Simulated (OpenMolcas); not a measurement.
# A workflow on CF2 (SMILES F[C]F)

We compute a series of 8 runs (HF/def2-TZVPP, CASSCF(18,12)/def2-TZVPP, CASPT2(18,12)/def2-TZVPP, CASPT2[IPEA 0](18,12)/def2-TZVPP, SC-NEVPT2(18,12)/def2-TZVPP, PC-NEVPT2(18,12)/def2-TZVPP, MC-PDFT[tPBE](18,12)/def2-TZVPP, MC-PDFT[ftPBE](18,12)/def2-TZVPP) of CF2. 

The calculation is run with OpenMolcas 26.06.

**1. Starting point**

CF2: 3 atoms, total charge 0, spin state singlet. SMILES: `F[C]F`. The shape is that of a PBE0-D4/def2-TZVP optimisation.

Bond lengths: F1–C2 1.296 Å, C2–F3 1.296 Å. Angles: F1–C2–F3 104.7°.

**2. A single-point energy at HF/def2-TZVPP (run 1)**

Contents of step1.inp:

```
* CF2 Hartree-Fock

&GATEWAY
 BASLIB = $CurrDir
 COORD
 3
 bohr
 F      0.59773927     1.83569885     0.53214688
 C      0.72251789    -0.60191557     0.33098553
 F     -1.32023826    -1.23378329    -0.86313241
 BASIS = def2-TZVPP
 GROUP = NoSym

&SEWARD

&SCF
 PRORBITALS = 0
```

The basis set def2-TZVPP is read from a file made from the Basis Set Exchange's data (not shown).

The run is started by

```
$ export MOLCAS_MEM=1860
$ pymolcas step1.inp > step1.log
```

Standard output:

```text
--- Start Module: gateway ---
[...]
--- Stop Module: gateway /rc=_RC_ALL_IS_WELL_ ---
--- Start Module: seward ---
[...]
      Basis functions           93
--- Stop Module: seward /rc=_RC_ALL_IS_WELL_ ---
[...]
--- Start Module: scf ---
[...]
       Convergence after  11 Iterations
[...]
::    Total SCF energy                               -236.7684681763
[...]
      Total spin, S                                     0.0000000000
[...]
      Total electronic charge=   24.000000
      Total            charge=   -0.000000
[...]
      Dipole Moment (debye):
      Origin of the operator (angstrom)=   -0.0535    0.0446   -0.0245
                   X= -2.6550E-01               Y=  2.2120E-01               Z= -1.2162E-01           Total=  3.6635E-01
      Quadrupole Moment (debye*angstrom):
[...]
--- Stop Module: scf /rc=_RC_ALL_IS_WELL_ ---
[...]
```

It took 11 s on 1 thread of Intel Xeon Platinum 8259CL at 2.50GHz (Skylake/Cascade Lake), shared host; peak memory 0.51 GiB.

**3. The energy at CASSCF(18,12)/def2-TZVPP (run 2)**

Contents of step2.inp:

```
&GATEWAY
 BASLIB = $CurrDir
 COORD
 3
 bohr
 F      0.59773927     1.83569885     0.53214688
 C      0.72251789    -0.60191557     0.33098553
 F     -1.32023826    -1.23378329    -0.86313241
 BASIS = def2-TZVPP
 GROUP = NoSym

&SEWARD

&RASSCF
 FILEORB = $CurrDir/step1.ScfOrb
 SPIN = 1
 NACTEL = 18 0 0
 INACTIVE = 3
 RAS2 = 12
 ORBLISTING = Nothing
```

The basis set def2-TZVPP is read from a file made from the Basis Set Exchange's data (not shown).

The run is started by

```
$ export MOLCAS_MEM=1860
$ pymolcas step2.inp > step2.log
```

Standard output:

```text
--- Start Module: gateway ---
[...]
--- Stop Module: gateway /rc=_RC_ALL_IS_WELL_ ---
--- Start Module: seward ---
[...]
      Basis functions           93
--- Stop Module: seward /rc=_RC_ALL_IS_WELL_ ---
[...]
--- Start Module: rasscf ---
[...]
      Number of active orbitals                 12
[...]
      Spin quantum number                      0.0
[...]
      Active orbitals                           12
[...]
      Number of CSFs                         15730
[...]
      Number of root(s) required                 1
[...]
 ###    WARNING: Large orbital rotation.                                     ###
 ###############################################################################
      Molecular orbital  14 of symmetry 1 MO space 2  weight is    0.345575
[...]
 ###    WARNING: Large orbital rotation.                                     ###
 ###############################################################################
      Molecular orbital  15 of symmetry 1 MO space 2  weight is    0.231820
[...]
 ###    WARNING: Large orbital rotation.                                     ###
 ###############################################################################
      Molecular orbital  19 of symmetry 1 MO space 3  weight is    0.437588
[...]
      Convergence after 14 iterations
[...]
      printout of CI-coefficients larger than  0.05 for root  1
      energy=    -236.874243
      conf/sym  111111111111     Coeff  Weight
             1  222222222000   0.97716 0.95485
            10  222222022200  -0.05509 0.00304
           606  222u22u22dd0  -0.06028 0.00363
           852  22u222u22d0d   0.05022 0.00252
          2715  22ud222220ud   0.07299 0.00533
      Natural orbitals and occupation numbers for root  1
      sym 1:   1.999649   1.999631   1.978171   1.975329   1.997634   1.986128   1.981428   1.996389   1.992975   0.036291
               0.029885   0.026491
[...]
::    RASSCF root number  1 Total energy:   -236.87424332
[...]
      Total electronic charge=   24.000000
      Total            charge=   -0.000000
[...]
      Dipole Moment (debye):
      Origin of the operator (angstrom)=   -0.0535    0.0446   -0.0245
                   X= -5.3464E-01               Y=  4.4542E-01               Z= -2.4492E-01           Total=  7.3772E-01
      Quadrupole Moment (debye*angstrom):
[...]
--- Stop Module: rasscf /rc=_RC_ALL_IS_WELL_ ---
[...]
```

Wall time 41 s (1 thread of Intel Xeon Platinum 8259CL at 2.50GHz (Skylake/Cascade Lake), shared host); peak memory 0.51 GiB.

Run 3 isn't shown in full; the table further down has it.

**4. The energy at CASPT2[IPEA 0](18,12)/def2-TZVPP (run 4)**

Contents of step4.input:

```
&GATEWAY
  BasLib=$CurrDir
  Coord
  3
  bohr
  F      0.59773927     1.83569885     0.53214688
  C      0.72251789    -0.60191557     0.33098553
  F     -1.32023826    -1.23378329    -0.86313241
  Basis=def2-TZVPP
  Group=NoSym

&SEWARD

&RASSCF
  FileOrb=$CurrDir/step2.RasOrb
  Spin=1
  Nactel=18 0 0
  Inactive=3
  Ras2=12
  OrbListing=Nothing

&CASPT2
  IPEA=0
  Imaginary=0.1
  Frozen=3
```

The basis set def2-TZVPP is read from a file made from the Basis Set Exchange's data (not shown).

The run is started by

```
$ export MOLCAS_MEM=1860
$ pymolcas step4.input > step4.log
```

Standard output:

```text
--- Start Module: gateway ---
[...]
--- Stop Module: gateway /rc=_RC_ALL_IS_WELL_ ---
[...]
      Basis functions           93
[...]
--- Start Module: rasscf ---
[...]
      Number of active orbitals                 12
[...]
      Spin quantum number                      0.0
[...]
      Active orbitals                           12
[...]
      Number of CSFs                         15730
[...]
      Number of root(s) required                 1
[...]
      Convergence after  6 iterations
[...]
      printout of CI-coefficients larger than  0.05 for root  1
      energy=    -236.874243
      conf/sym  111111111111     Coeff  Weight
             1  222222222000  -0.97716 0.95485
            10  222222022200   0.05509 0.00304
           606  222u22u22dd0   0.06028 0.00363
           852  22u222u22d0d  -0.05021 0.00252
          2715  22ud222220ud  -0.07299 0.00533
      Natural orbitals and occupation numbers for root  1
      sym 1:   1.999649   1.999631   1.978173   1.975329   1.997634   1.986129   1.981428   1.996389   1.992977   0.036288
               0.029885   0.026489
[...]
::    RASSCF root number  1 Total energy:   -236.87424332
[...]
      Total electronic charge=   24.000000
      Total            charge=   -0.000000
[...]
      Dipole Moment (debye):
      Origin of the operator (angstrom)=   -0.0535    0.0446   -0.0245
                   X= -5.3464E-01               Y=  4.4542E-01               Z= -2.4492E-01           Total=  7.3772E-01
      Quadrupole Moment (debye*angstrom):
[...]
--- Stop Module: rasscf /rc=_RC_ALL_IS_WELL_ ---
[...]
--- Start Module: caspt2 ---
[...]
 ###    WARNING: User changed nr of frozen orbitals.                         ###
 ###############################################################################
[...]
      E2 (Variational):          -0.5178038716
      Total energy:            -237.3920471935
[...]
      Reference weight:           0.91265
[...]
::    CASPT2 Root  1     Total energy:   -237.39204719
[...]
--- Stop Module: caspt2 /rc=_RC_ALL_IS_WELL_ ---
[...]
```

Run time: 69 s. Hardware: 1 thread of Intel Xeon Platinum 8259CL at 2.50GHz (Skylake/Cascade Lake), shared host; peak memory 0.51 GiB.

Runs 5 to 7 aren't shown in full; the table further down has their settings and results.

**5. A single-point energy at MC-PDFT[ftPBE](18,12)/def2-TZVPP (run 8)**

Contents of step8.input:

```
* CF2 MC-PDFT

&GATEWAY
  BASLIB
  $CurrDir
  COORD
  3
  bohr
  F      0.59773927     1.83569885     0.53214688
  C      0.72251789    -0.60191557     0.33098553
  F     -1.32023826    -1.23378329    -0.86313241
  BASIS
  def2-TZVPP
  GROUP
  NoSym

&SEWARD

&RASSCF
  FILEORB
  $CurrDir/step2.RasOrb
  SPIN
  1
  NACTEL
  18 0 0
  INACTIVE
  3
  RAS2
  12
  ORBLISTING
  Nothing

&MCPDFT
  KSDFT
  FT:PBE
```

The basis set def2-TZVPP is read from a file made from the Basis Set Exchange's data (not shown).

The run is started by

```
$ export MOLCAS_MEM=1860
$ pymolcas step8.input > step8.log
```

Standard output:

```text
--- Start Module: gateway ---
[...]
--- Stop Module: gateway /rc=_RC_ALL_IS_WELL_ ---
[...]
      Basis functions           93
[...]
--- Start Module: rasscf ---
[...]
      Number of active orbitals                 12
[...]
      Spin quantum number                      0.0
[...]
      Active orbitals                           12
[...]
      Number of CSFs                         15730
[...]
      Number of root(s) required                 1
[...]
      Convergence after  6 iterations
[...]
      printout of CI-coefficients larger than  0.05 for root  1
      energy=    -236.874243
      conf/sym  111111111111     Coeff  Weight
             1  222222222000  -0.97716 0.95485
            10  222222022200   0.05509 0.00304
           606  222u22u22dd0   0.06028 0.00363
           852  22u222u22d0d  -0.05021 0.00252
          2715  22ud222220ud  -0.07299 0.00533
      Natural orbitals and occupation numbers for root  1
      sym 1:   1.999649   1.999631   1.978173   1.975329   1.997634   1.986129   1.981428   1.996389   1.992977   0.036288
               0.029885   0.026489
[...]
::    RASSCF root number  1 Total energy:   -236.87424332
[...]
      Total electronic charge=   24.000000
      Total            charge=   -0.000000
[...]
      Dipole Moment (debye):
      Origin of the operator (angstrom)=   -0.0535    0.0446   -0.0245
                   X= -5.3464E-01               Y=  4.4542E-01               Z= -2.4492E-01           Total=  7.3772E-01
      Quadrupole Moment (debye*angstrom):
[...]
--- Stop Module: rasscf /rc=_RC_ALL_IS_WELL_ ---
[...]
--- Start Module: mcpdft ---
[...]
 ###    WARNING: Deprecation warning: KSDF should be replaced                ###
 ###    with FUNC keyword                                                    ###
 ###############################################################################
[...]
::    MCPDFT root number  1 Total energy:   -237.59278102
--- Stop Module: mcpdft /rc=_RC_ALL_IS_WELL_ ---
[...]
```

Wall time 27 s (1 thread of Intel Xeon Platinum 8259CL at 2.50GHz (Skylake/Cascade Lake), shared host); peak memory 0.51 GiB.

**6. All runs side by side**

| run | level | active rule | inactive | energy (Eh) | dipole moment (D) of the reference | wall time |
| --- | --- | --- | --- | --- | --- | --- |
| 1 | HF/def2-TZVPP | – | – | -236.768468 | 0.37 | 11 s |
| 2 | CASSCF(18,12)/def2-TZVPP | full valence | 3 | -236.874243 | 0.74 | 41 s |
| 3 | CASPT2(18,12)/def2-TZVPP | full valence | 3 | -237.390673 | 0.74 | 76 s |
| 4 | CASPT2[IPEA 0](18,12)/def2-TZVPP | full valence | 3 | -237.392047 | 0.74 | 69 s |
| 5 | SC-NEVPT2(18,12)/def2-TZVPP | full valence | 3 | -237.350030 | 0.74 | 93 s |
| 6 | PC-NEVPT2(18,12)/def2-TZVPP | full valence | 3 | -237.360486 | 0.74 | 94 s |
| 7 | MC-PDFT[tPBE](18,12)/def2-TZVPP | full valence | 3 | -237.522859 | 0.74 | 21 s |
| 8 | MC-PDFT[ftPBE](18,12)/def2-TZVPP | full valence | 3 | -237.592781 | 0.74 | 27 s |

**7. Outcome**

| quantity | value |
| --- | --- |
| run 8, MC-PDFT[ftPBE](18,12)/def2-TZVPP: total energy | -237.59278 Eh |
| run 8, MC-PDFT[ftPBE](18,12)/def2-TZVPP: dipole moment (CASSCF density) | 0.74 D |

What this shows: Below the HF energy at the same shape and in the same basis (def2-TZVPP): CASSCF(18,12) -105.8 mEh; CASPT2(18,12) -622.2 mEh; CASPT2[IPEA 0](18,12) -623.6 mEh; SC-NEVPT2(18,12) -581.6 mEh; PC-NEVPT2(18,12) -592.0 mEh. Active-space methods hold only the correlation inside their space unless a perturbation or CI step follows. All runs together took 7.2 min, the longest 94 s.
